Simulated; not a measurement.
C4H6F2 can be A, `C/C=C/C(F)F`, or B, `FC1(F)CCC1`.

Gas-phase electronic energies from the program, PBE0-D4/def2-TZVP geometries. CCSD(T)/CBS is the MP2 limit (def2-TZVPP, def2-QZVPP) plus CCSD(T) − MP2 in def2-TZVPP, frozen cores. DFT in def2-TZVPP. B3LYP here is the variant with VWN-RPA as its local correlation; programs differ in this. Each species was taken in one conformer, which may not be the lowest.

**Question.** Which is lower in electronic energy at CCSD(T)/CBS, and by how much? (Best estimate.)

**Answer.** The program gave: B, by 1.7 kJ/mol. So small a gap doesn't settle the order.

**Question.** Give E(B) − E(A) in kJ/mol with PBE-D4, B3LYP-D4, CCSD(T)/def2-SVP, HF/def2-TZVPP, B2PLYP, BLYP-D4, LDA (SPW92). (An estimate is asked.)

**Answer.** The program gave: PBE-D4 -5.3, B3LYP-D4 11.2, CCSD(T)/def2-SVP -2.0, HF/def2-TZVPP 14.2, B2PLYP 7.6, BLYP-D4 19.7, LDA (SPW92) -23.9. The order is the other way round with B3LYP-D4, HF/def2-TZVPP, B2PLYP, BLYP-D4.

**Question.** Does the order hold for the free energy at 298.15 K (harmonic terms from PBE0-D4)? (Estimate.)

**Answer.** The calculation gave: No: G(B) − G(A) = +6.6 kJ/mol, for one conformer each.

Largest T1 diagnostic: 0.011.

In def2-TZVPP, CCSD(T) changes the Hartree–Fock value by −16.1 kJ/mol (the triples alone add +0.6 kJ/mol) and MP2 changes it by −21.7 kJ/mol. From r2SCAN to r2SCAN0 (25 % exact exchange), in def2-TZVPP and without D4, E(B) − E(A) moves by −7.1 kJ/mol.

Wall-clock times of runs on species here (12 atoms): BLYP-D4/def2-TZVPP single point (2 runs), 2 to 2.2 s each; B3LYP-D4/def2-TZVPP single point (2 runs), 4.3 to 4.8 s each; PBE0-D4/def2-TZVP relaxation (2 runs), 15 to 30 s each; CCSD(T)/def2-TZVPP single point (2 runs), 4.5 to 5.3 min each. They ran on 4 threads of Arm Neoverse V1 (where recorded). Some hosts were shared, so the times are rough. The program was a development build.
